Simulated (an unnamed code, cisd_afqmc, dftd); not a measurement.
Reaction: CHN (SMILES C#N) → CHN (methanidylidyneazanium, SMILES [C-]#[NH+])
Each species at its own B3LYP-D3(BJ)/def2-TZVP minimum (unnamed code).

Property: isomerisation energy (enthalpy at 298 K, B3LYP-D3(BJ) rigid-rotor harmonic-oscillator terms), in kJ/mol. Radicals and triplets start from unrestricted determinants; spin-orbit coupling is neglected. Cores are frozen in correlated methods. Rows without X2C or -DK are non-relativistic. AFQMC/CISD: phaseless, guided by CISD from CCSD amplitudes; bars are statistical, one sigma. Outlying blocks are dropped, and bars are widened where a walk drifts. Over all cases where full CI ran beside it in this data, AFQMC minus full CI had a median of +0.1 mEh and passed +0.4 mEh in a tenth of the cases. CBS(X,Y): correlation extrapolated as X^-3, Hartree-Fock from the larger set (Q,5: extrapolated as (X+1)exp(-9√X)). A bracket is a step between two methods taken in the basis named. The functionals are non-relativistic, so their misses hold any scalar relativity. Double hybrids freeze cores in their MP2 part. 'core' is core correlation in cc-pwCVTZ, 'X2C' scalar relativity in cc-pVTZ-DK, both at CCSD(T).

From measured enthalpies of formation at 298 K: 15.0 kcal/mol (Active Thermochemical Tables 1.112 (ions: stationary electron), as tabulated in the package chemicals). The calculations leave out spin-orbit terms.

```csv
level,program,isomerisation energy (kJ/mol),error against that value
B3LYP-D3(BJ)/def2-TZVPD,unnamed code + dftd3,57.6,-5.1
B3LYP/def2-TZVPD,unnamed code,58.0,-4.7
PBE0/def2-TZVPD,unnamed code,56.8,-5.9
r2SCANh-D4/def2-TZVPD,unnamed code + dftd4,58.1,-4.6
r2SCANh/def2-TZVPD,unnamed code,58.1,-4.6
CAM-B3LYP-D4/def2-TZVPD,unnamed code + dftd4,54.8,-7.9
B2PLYP-D3(BJ)/def2-TZVPD,unnamed code + dftd3,63.7,1.0
B2PLYP/def2-TZVPD,unnamed code,63.9,1.2
MP2/cc-pVDZ,unnamed code,75.8,13.1
CCSD/cc-pVTZ,unnamed code,59.4,-3.3
CCSD(T)/cc-pV5Z,unnamed code,60.7,-2.0
CCSDTQ/cc-pVDZ,unnamed code,64.1,1.4
AFQMC/CISD/cc-pVDZ,cisd_afqmc,64.1 ± 1.4,1.4
AFQMC/CISD/cc-pVTZ,cisd_afqmc,61.6 ± 1.2,-1.1
"CCSD(T)/CBS(cc-pVQZ,cc-pV5Z) + [CCSDT(Q) - CCSD(T)]/cc-pVQZ + core + X2C",unnamed code,62.4,-0.3
"CCSD(T)/CBS(cc-pVQZ,cc-pV5Z) + [CCSDT(Q) - CCSD(T)]/cc-pVQZ + [CCSDTQ - CCSDT(Q)]/cc-pVDZ + core + X2C",unnamed code,62.2,-0.5
```
